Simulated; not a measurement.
Program: an electronic-structure code.

The input (input.yaml):

```yaml
crystal:
  periodic: [false, false, false]
  atoms:
    - { symbol: Al, position_ang: [0.216162, -0.045566, 0.260693] }
    - { symbol: O, position_ang: [-0.297075, -0.669145, 1.772088] }
    - { symbol: H, position_ang: [-1.210107, -0.827514, 2.018677] }
    - { symbol: H, position_ang: [1.781675, 0.010462, 0.048984] }
    - { symbol: H, position_ang: [-0.854211, 0.248115, -0.877863] }
    - { symbol: P, position_ang: [0.218868, 3.118504, 1.389464] }
    - { symbol: H, position_ang: [1.521586, 2.651112, 1.036128] }
    - { symbol: H, position_ang: [-0.371223, 2.719401, 0.147425] }
    - { symbol: H, position_ang: [-0.136876, 1.906032, 2.061005] }
basis:
  gaussian: { orbitals: def2-SVP }
hamiltonian:
  xc: pbe0
  dispersion: d4
neb:
  order_check: false
  images: 8
  f_tol: 0.05
  max_iterations: 8
  climbing: false
  final_atoms:
    - { symbol: Al, position_ang: [0.37291775, 0.490991, 0.22672534] }
    - { symbol: O, position_ang: [-0.37309569, -0.20216502, 1.98441824] }
    - { symbol: H, position_ang: [-1.18474488, -0.7255765, 1.94739244] }
    - { symbol: H, position_ang: [1.77928822, -0.24659235, 0.11074544] }
    - { symbol: H, position_ang: [-0.85093465, 0.07033894, -0.71584307] }
    - { symbol: P, position_ang: [0.33835345, 2.7080931, 1.07401665] }
    - { symbol: H, position_ang: [1.65576419, 3.10760565, 0.70879158] }
    - { symbol: H, position_ang: [-0.31982055, 3.33549703, -0.02352633] }
    - { symbol: H, position_ang: [-0.54892884, 0.57320915, 2.5438807] }
  initial_path:
    images:
      - { positions_ang: [[0.216162, -0.045566, 0.260693], [-0.297075, -0.669145, 1.772088], [-1.210107, -0.827514, 2.018677], [1.781675, 0.010462, 0.048984], [-0.854211, 0.248115, -0.877863], [0.218868, 3.118504, 1.389464], [1.521586, 2.651112, 1.036128], [-0.371223, 2.719401, 0.147425], [-0.136876, 1.906032, 2.061005]] }
      - { positions_ang: [[0.20928586, -0.03565366, 0.20282393], [-0.24224631, -0.52260522, 1.8487791], [-1.15535525, -0.72591417, 2.0930269], [1.74332119, 0.03467273, -0.10092287], [-0.90130132, 0.16744085, -0.88817254], [0.16974254, 2.96818889, 1.26026299], [1.27347132, 2.62308357, 1.28718452], [-0.10347793, 2.84172093, 0.1174668], [-0.1246411, 1.76046707, 2.03615217]] }
      - { positions_ang: [[0.20240972, -0.02574131, 0.14495485], [-0.18741761, -0.37606544, 1.92547019], [-1.1006035, -0.62431434, 2.16737679], [1.70496738, 0.05888345, -0.25082974], [-0.94839165, 0.0867667, -0.89848207], [0.12061707, 2.81787379, 1.13106198], [1.02535665, 2.59505514, 1.53824104], [0.16426715, 2.96404086, 0.08750861], [-0.1124062, 1.61490215, 2.01129933]] }
      - { positions_ang: [[0.19553358, -0.01582897, 0.08708578], [-0.13258892, -0.22952566, 2.00216129], [-1.04585176, -0.52271451, 2.24172669], [1.66661357, 0.08309418, -0.40073662], [-0.99548197, 0.00609255, -0.90879161], [0.07149161, 2.66755868, 1.00186098], [0.77724197, 2.56702671, 1.78929756], [0.43201222, 3.08636079, 0.05755041], [-0.1001713, 1.46933722, 1.9864465]] }
      - { positions_ang: [[0.18865744, -0.00591662, 0.02921671], [-0.07776023, -0.08298587, 2.07885239], [-0.99110001, -0.42111468, 2.31607659], [1.62825977, 0.10730491, -0.55064349], [-1.0425723, -0.0745816, -0.91910114], [0.02236614, 2.51724358, 0.87265997], [0.52912729, 2.53899829, 2.04035409], [0.6997573, 3.20868072, 0.02759222], [-0.08793641, 1.32377229, 1.96159367]] }
      - { positions_ang: [[0.20607475, 0.05370082, 0.02544253], [-0.08620697, -0.03109921, 2.10244464], [-0.98828199, -0.40978829, 2.30815608], [1.62799457, 0.07874331, -0.54378111], [-1.04220826, -0.09433449, -0.90109893], [0.0356423, 2.47164236, 0.83761026], [0.54403598, 2.5897198, 2.00398337], [0.70546868, 3.27713583, 0.00859763], [-0.13372006, 1.17568086, 2.01524652]] }
      - { positions_ang: [[0.2477855, 0.16302336, 0.07576323], [-0.15792915, -0.07386566, 2.07293804], [-1.03739772, -0.48873535, 2.21796517], [1.66581798, -0.0025906, -0.38014947], [-0.99438986, -0.05316613, -0.85478496], [0.11132009, 2.53075505, 0.89671186], [0.82196803, 2.71919127, 1.68018542], [0.44914638, 3.29172613, 0.00056664], [-0.23752225, 1.02506294, 2.14740507]] }
      - { positions_ang: [[0.28949625, 0.27234591, 0.12608393], [-0.22965133, -0.11663212, 2.04343144], [-1.08651344, -0.5676824, 2.12777426], [1.70364139, -0.08392452, -0.21651783], [-0.94657146, -0.01199778, -0.808471], [0.18699787, 2.58986773, 0.95581346], [1.09990009, 2.84866273, 1.35638748], [0.19282407, 3.30631643, -0.00746435], [-0.34132445, 0.87444501, 2.27956361]] }
      - { positions_ang: [[0.331207, 0.38166845, 0.17640464], [-0.30137351, -0.15939857, 2.01392484], [-1.13562916, -0.64662945, 2.03758335], [1.7414648, -0.16525843, -0.05288619], [-0.89875305, 0.02917058, -0.76215703], [0.26267566, 2.64898041, 1.01491505], [1.37783214, 2.97813419, 1.03258953], [-0.06349824, 3.32090673, -0.01549534], [-0.44512665, 0.72382708, 2.41172216]] }
      - { positions_ang: [[0.37291775, 0.490991, 0.22672534], [-0.37309569, -0.20216502, 1.98441824], [-1.18474488, -0.7255765, 1.94739244], [1.77928822, -0.24659235, 0.11074544], [-0.85093465, 0.07033894, -0.71584307], [0.33835345, 2.7080931, 1.07401665], [1.65576419, 3.10760565, 0.70879158], [-0.31982055, 3.33549703, -0.02352633], [-0.54892884, 0.57320915, 2.5438807]] }
  n_images: 5
```

Command:

```bash
$ dft run input.yaml --threads 1 --pin off --max-ram 2048MiB --backend cpu --events-out ev --progress --plain --runs-dir out
```

Task: What does the program answer?

Result: The input was rejected before any iteration.

```
Error: YAML parse error: error: line 46 column 3: unknown field `n_images`, expected one of images, spring, climbing, order_check, relax_end_points, f_tol, exx_force_gate, max_iterations, max_displacement, density_extrapolation, optimiser, initial_path, freeze_fraction, magnetization_jump, magnetization_bend, levels_near_fermi, parallel_images, constraints, final_atoms
  --> <input>:46:3
   |
44 |       - { positions_ang: [[0.331207, 0.38166845, 0.17640464], [-0.3…
45 |       - { positions_ang: [[0.37291775, 0.490991, 0.22672534], [-0.3…
46 |   n_images: 5
   |   ^ unknown field `n_images`, expected one of images, spring, climbing, order_check, relax_end_points, f_tol, exx_force_gate, max_iterations, max_displacement, density_extrapolation, optimiser, initial_path, freeze_fraction, magnetization_jump, magnetization_bend, levels_near_fermi, parallel_images, constraints, final_atoms
```

Timing: the PBE0-D4/def2-SVP path search behind this (9 atoms in its input) lasted 0.03 s of wall time on one thread of Intel Xeon Platinum 8259CL (Skylake/Cascade Lake). The host was shared, and the program was a development build.
